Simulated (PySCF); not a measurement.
# BH3F− (SMILES [BH3-]F): B3LYP/STO-6G

What is the energy change on altering one bond length of BH3F− at B3LYP/STO-6G? 

The results are computed with PySCF 2.14.0.

11 further runs of the same task are left out: 3 that didn't finish, 8 set aside as unsound or not needed.

## 1. The system as given

The species is BH3F− (5 atoms), meant as a singlet with charge -1. SMILES: `[BH3-]F`. The coordinates come from a GFN2-xTB relaxation.

Bond lengths: B1–F2 1.447 Å, B1–H3 1.227 Å, B1–H4 1.228 Å, B1–H5 1.228 Å. Angles: F2–B1–H3 108.4°, F2–B1–H4 108.4°, F2–B1–H5 108.4°, H3–B1–H4 110.7°, H3–B1–H5 110.5°, H4–B1–H5 110.5°.

## 2. A single-point energy at B3LYP/STO-6G

Input file calc.py:

```python
from pyscf import gto, dft

molecule = gto.M(
    atom='''
B     -0.035750     0.029280    -0.033890
F      0.855550    -0.717910     0.826970
H     -1.067340     0.264210     0.588100
H     -0.274560    -0.651290    -1.027540
H      0.522090     1.075700    -0.353640
''',
    basis='sto-6g',
    charge=-1,
    verbose=3,
    max_memory=1860,
    spin=0,
)

calc0 = dft.RKS(molecule)
calc0.xc = 'b3lyp'
calc0.grids.level = 5
calc0.conv_tol = 1e-10
calc0.kernel()
if not calc0.converged:
    calc0 = calc0.newton().run(calc0.mo_coeff, calc0.mo_occ)

etot = calc0.e_tot
print('E = %.10f Eh' % etot)
```

The run is started by

```console
OMP_NUM_THREADS=1 python calc.py
```

Log:

```text
converged SCF energy = -125.852463902059
E = -125.8524639021 Eh
```

Wall time 2.4 s (1 thread of Arm Neoverse V1, shared host); peak memory 0.17 GiB.

## 3. The distorted shape, same level

Input file job.py:

```python
from pyscf import gto, dft

mol = gto.M(
    atom='''
B   -0.147312  -0.179993   0.030057
F    0.743988  -0.927183   0.890917
H   -1.178902   0.054937   0.652047
H   -0.386122  -0.860563  -0.963593
H    0.522090   1.075700  -0.353640
''',
    verbose=3,
    charge=-1,
    basis='sto-6g',
    max_memory=1860,
    spin=0,
)

mf = dft.RKS(mol)
mf.xc = 'b3lyp'
mf.grids.level = 5
mf.conv_tol = 1e-10
mf.kernel()
if not mf.converged:
    mf = mf.newton().run(mf.mo_coeff, mf.mo_occ)

energy = mf.e_tot
print('Final energy', energy)
```

The run is started by

```console
OMP_NUM_THREADS=1 python job.py
```

Log:

```text
converged SCF energy = -125.830759705405
Final energy -125.8307597054046
```

Run time: 2.6 s. Hardware: 1 thread of Arm Neoverse V1, shared host; peak memory 0.17 GiB.

## 4. Results

At B3LYP/STO-6G:

| quantity | value |
| --- | --- |
| first shape: total energy | -125.85246 Eh |
| first shape: HOMO energy | 4.78 eV |
| first shape: LUMO energy | 19.79 eV |
| first shape: HOMO–LUMO gap (to an unbound level, set by the basis) | 15.00 eV |
| distorted shape: total energy | -125.83076 Eh |
| distorted shape: HOMO energy | 4.48 eV |
| distorted shape: LUMO energy | 17.70 eV |
| distorted shape: HOMO–LUMO gap (to an unbound level, set by the basis) | 13.22 eV |
| energy change with the B1–H5 bond stretched from 1.228 to 1.474 Å | 0.591 eV |

**Reading.** With the B1–H5 bond stretched from 1.228 to 1.474 Å the energy rises by 0.59 eV (13.6 kcal/mol). The first shape isn't relaxed at this level, so the change isn't measured from a minimum. The minimal basis adds a large error of its own. Mulliken charges (first shape) run from -0.31 on F2 to -0.05 on B1; they depend strongly on the basis. The HOMO (first shape) lies at positive energy, 4.78 eV; only total energies tell whether the electron is bound. The HOMO (distorted shape) lies at positive energy, 4.48 eV; only total energies tell whether the electron is bound.
